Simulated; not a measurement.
Input file for the program: R-SVWN5/def2-TZVPP on Si2H6 (SMILES [SiH3][SiH3]), a point of a torsion scan.

Input:
```yaml
crystal:
  periodic: [false, false, false]
  atoms:
    - {symbol: Si, position_ang: [-1.14926578, 0.08764777, -0.01096463]}
    - {symbol: Si, position_ang: [1.15212452, -0.04692426, -0.01997229]}
    - {symbol: H, position_ang: [-1.76378574, -0.73425300, -1.05775427]}
    - {symbol: H, position_ang: [-1.63263245, 1.45486572, -0.22510225]}
    - {symbol: H, position_ang: [-1.73292296, -0.36014387, 1.25700346]}
    - {symbol: H, position_ang: [1.75493461, 0.71055111, -1.12083526]}
    - {symbol: H, position_ang: [1.63361046, -1.42469787, -0.15662513]}
    - {symbol: H, position_ang: [1.74920277, 0.47600860, 1.21248315]}
basis:
  gaussian:
    orbitals: def2-TZVPP
hamiltonian:
  xc: {name: SVWN5}
scf: {lower_state_search: off}
```

The head of its log:

```
WARN dft: RAYON_NUM_THREADS=2 ignored (pool sized by the plan → 2); use --threads N
Functional definition: SVWN5
these checks for a lower state are left out or cut short: stability, starts, cluster_reference, orbital_swaps, neighbouring_geometries, increment
integrals: 0.07 GiB planned
930 factors; their error is unknown
mean field: 0.54 GiB planned
mean field evaluation 1: about -15786.5437 eV, gradient 2.1e1 eV
mean field evaluation 2: about -15787.6544 eV, gradient 1.4e1 eV
```

Problem. What total energy does the run end on?

Solution. -580.2071 hartree.
